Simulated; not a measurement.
TaO₂: from a trial structure to a relaxed crystal

Level of theory: DFT PBE, scalar-relativistic, plane waves, PAW. Cutoff 420 eV, Γ-centred k mesh, Gaussian smearing, no spin polarisation in the final step.


```
CELL_PARAMETERS angstrom
5.03139 0.00000 0.00000
-2.51570 4.35731 0.00000
0.00000 0.00000 5.53482
ATOMIC_POSITIONS crystal
Ta 0.46870 0.00000 0.66667
Ta 0.00000 0.46870 0.33333
Ta 0.53130 0.53130 0.00000
O 0.41690 0.26590 0.11960
O 0.73410 0.15100 0.78627
O 0.84900 0.58310 0.45293
O 0.26590 0.41690 0.88040
O 0.15100 0.73410 0.21373
O 0.58310 0.84900 0.54707
```

Cell and atoms relax at zero pressure; the relaxation can't lower the symmetry of the start. After a coarse first stage the cell is made exact in the group found at 0.06 Å.

Formation energies are uncorrected and refer to the elements' standard structures at the same level (O₂ as a molecule).

Task: What does it relax into?

Result: Conventional cell: a = 5.284 Å, c = 6.021 Å. Ta has 4 O at 1.93 Å; O is coordinated by 2 Ta at 1.93 Å.

```xyz
9
Lattice="5.2839 0.0000 0.0000 -2.6420 4.5760 0.0000 0.0000 0.0000 6.0206" Properties=species:S:1:pos:R:3 pbc="T T T"
Ta    2.3542    0.0000    4.0137
Ta   -1.1771    2.0388    2.0069
Ta    1.4649    2.5372    0.0000
O     0.6416    1.6284    1.4910
O     0.9109    4.3175    5.5048
O    -1.5526    3.2062    3.4979
O     1.0894    1.3699    4.5296
O     3.2836    2.9476    0.5158
O     3.5529    0.2585    2.5227
```

Task: What are its volume, energy, density and gap?

Result: The volume per atom is 16.17 Å³, the density is 7.29 g/cm³ and the energy over the elements is -2.12 eV/atom. The gap on the 12×12×6 mesh is 0 eV (a metal).

The final run used a 12×12×6 mesh on its 9-atom cell and 0.10 eV smearing. For metals, differences of a few meV/atom aren't resolved. Spin–orbit coupling is left out. A structure relaxed within its symmetry needn't be a true minimum. The steps took roughly 15 core-minutes in all.